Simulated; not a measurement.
Job for the program: R-B3LYP/def2-TZVPPD on H2O (SMILES O). Files ending in .json are basis or fitting sets from the Basis Set Exchange.

Input:
```yaml
crystal:
  periodic: [false, false, false]
  atoms:
    - {symbol: O, position_ang: [0.17398375, -0.05301144, 3.30143988]}
    - {symbol: H, position_ang: [-0.60764281, 0.51050591, 3.30336962]}
    - {symbol: H, position_ang: [0.92314571, 0.55290836, 3.31204364]}
basis:
  gaussian:
    orbitals: def2-TZVPPD.json
hamiltonian:
  xc: {name: B3LYP}
scf: {lower_state_search: off}
```

The head of its log:

```
WARN dft: RAYON_NUM_THREADS=1 ignored (pool sized by the plan → 1); use --threads N
Functional definition: B3LYP
these checks for a lower state are left out or cut short: stability, starts, cluster_reference, orbital_swaps, neighbouring_geometries, increment
integrals: 0.01 GiB planned
302 factors; their error is unknown
mean field: 0.12 GiB planned
mean field evaluation 1: about -2076.1376 eV, gradient 5.5e1 eV
mean field evaluation 2: about -2063.9951 eV, gradient 9.7e1 eV
```

Problem. Give the final energy of this run.

Solution. -76.4694 hartree.
